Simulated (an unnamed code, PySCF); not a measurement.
Caution: the highest occupied level lies above zero, so the state may not be bound. Another site gives an ion 1.50 eV lower (`CC[O-]`) at the level frozen-core CCSD(T)/aug-cc-pVTZ // B3LYP-D3(BJ)/def2-TZVPD (unnamed code).

B3LYP has the VWN-RPA correlation part, as in Gaussian. Delta-SCF ions had no search for a lower state. 

Cartesian coordinates (Å):
```xyz
8

C     -0.8513    -0.0380    -0.1930
C      0.3992     0.2145     0.6325
O      1.5746    -0.0451    -0.2810
H     -1.0437     0.7597    -0.9229
H     -0.8410    -0.9929    -0.7805
H     -1.7240    -0.0760     0.4745
H      0.4562    -0.6164     1.3582
H      2.0300     0.7943    -0.2877
```
Charge -1, spin multiplicity 1.

Task: What HOMO, vertical detachment energy (Delta-SCF) and total energy does B3LYP-D3(BJ)/def2-TZVPD (PySCF) give?

Result: 
```json
{
  "HOMO": "1.64 eV",
  "vertical detachment energy (Delta-SCF)": "0.50 eV",
  "total_energy": "-4202.65 eV"
}
```
